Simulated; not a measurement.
Zinc-blende AlP, treated with r²SCAN0 (PAW).

Settings: plane-wave cutoff 520 eV, 8×8×8 k mesh, Fermi–Dirac smearing 0.01 eV, scalar-relativistic PAW data made under PBE.

Cell (relaxed at this level):

Space group F-43m (No. 216); a = 5.4611 Å, b = 5.4611 Å, c = 5.4611 Å, α = 90.00°, β = 90.00°, γ = 90.00°

```json
[
 {"atom": "Al", "site": "4a", "symmetry": "-43m", "x": "0.0000", "y": "0.0000", "z": "0.0000"},
 {"atom": "P", "site": "4d", "symmetry": "-43m", "x": "0.7500", "y": "0.7500", "z": "0.7500"}
]
```
(The calculation used a cell of 2 atoms; values per cell refer to that cell.)

Task: Estimate the smallest direct gap on the k points sampled, pressure derivative B′ of the bulk modulus and band gap that the calculation returns.

Result: 
- smallest direct gap on the k points sampled: 5.29 eV
- pressure derivative B′ of the bulk modulus: 4.0
- band gap: 3.13 eV (on the SCF k mesh) (indirect)

The computed numbers hold no vibrational or temperature effects.

The result took very roughly 5 core-minutes.
